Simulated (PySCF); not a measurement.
Q: Give a PBE0-D3(BJ)/def2-SVP geometry of `C(C=C=C)F`.

A: 
```
atom  x, y, z in Å
C1     2.0487    0.4995   -0.0167
C2     0.8630   -0.0403   -0.1202
C3    -0.3317   -0.5671   -0.2270
C4    -1.5726    0.0623    0.3233
F5    -2.2343   -0.8165    1.1470
H6     2.4222    1.2020   -0.7693
H7     2.7063    0.2613    0.8261
H8    -0.4562   -1.5172   -0.7622
H9    -2.2583    0.3335   -0.4996
H10   -1.3275    0.9754    0.8894
```

Orientation and origin are arbitrary. Atoms count from 1 in this order. The 3 C–C bonds span 1.307 Å (C1=C2, drawn double) to 1.496 Å (C3–C4, drawn single), a spread of 0.189 Å.

Bonds between heavy atoms (Å): C1=C2 1.307, C2=C3 1.310, C3–C4 1.496, C4–F5 1.374.

Method used: PySCF, PBE0-D3(BJ)/def2-SVP geometry optimisation, gas phase.

Point group: C1 (no symmetry element, even within 0.4 Å). No frequency check. The numbers are those of one conformer (C2–C3–C4–F5 -126°).

The PBE0-D3(BJ)/def2-SVP geometry optimisation behind this (10 atoms in its input) needed 15 s of wall time on one thread of Arm Neoverse V1, with a peak memory of 0.38 GiB. The host was shared, so the time is rough.
